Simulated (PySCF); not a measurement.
C₃H₇NO₂.
Cartesian coordinates in Å at the PBE0-D3(BJ)/def2-TZVP level; atoms count from 1:
```xyz
13
C3H7NO2 angstrom
C     -1.434    0.422    0.261
C     -0.520   -0.748   -0.056
C      0.810   -0.324   -0.640
N      1.592    0.503    0.335
O      1.745    0.047    1.445
O      2.024    1.564   -0.054
H     -2.395    0.071    0.640
H     -1.625    1.030   -0.628
H     -0.998    1.072    1.024
H     -0.991   -1.410   -0.789
H     -0.336   -1.346    0.839
H      0.707    0.290   -1.532
H      1.446   -1.185   -0.854
```

All values: wB97X-D/pcSseg-2 (PySCF, non-relativistic), on one gas-phase PBE0-D3(BJ)/def2-TZVP geometry that isn't relaxed in the solvent. The solvent is an IEF-PCM continuum (Bondi radii, 1.10 Å for H, scaled by 1.2). The model holds no explicit solvent molecules, cavitation or dispersion.

Gas phase at wB97X-D/pcSseg-2: HOMO -10.56 eV, LUMO 0.09 eV, dipole 3.86 D.

Task: What does the continuum do to the energy, the frontier levels and the dipole at wB97X-D/pcSseg-2 in chloroform?

Result: 
| solvent | ε | E(solvent) − E(gas) (kJ/mol) | polarisation term (kJ/mol) | distortion of the solute (kJ/mol) | HOMO (eV) | LUMO (eV) | dipole (D) |
| --- | --- | --- | --- | --- | --- | --- | --- |
| chloroform | 4.711 | -19.62 | -22.05 | 2.43 | -10.71 | -0.01 | 4.54 |

The polarisation term is half the interaction of the solute with the surface charges that it induces; the rest is the cost of distorting the solute's density. The sum is the electrostatic part of solvation alone.

Task: Which radius a makes the point-dipole formula ΔE = −[(ε − 1)/(2ε + 1)]·μ²/a³ give the value in chloroform, with the gas-phase dipole?

Result: μ = 1.519 au and |ΔE| = 0.00747 Eh give a = 2.54 Å; the farthest nucleus lies 2.56 Å from the centroid of the nuclei. The formula assumes a rigid point dipole at the centre of a sphere.

Task: Give the dipole vector in the frame of the coordinates (D, pointing from negative to positive charge), gas and chloroform.

Result: Gas (-2.39, -2.12, -2.17), solvent (-2.70, -2.53, -2.62). Its length changes by +17 % and its direction by 2°.

Time: 52 s of wall time; peak memory 1.4 GiB. Hardware: Arm Neoverse V1, one thread, shared host with 32 logical CPUs at a one-minute load of 13. This is the whole shielding run at wB97X-D/pcSseg-2 in chloroform, SCF included.

Note: wB97X-D ran without an empirical dispersion term, which enters the total energy and its gradient alone.
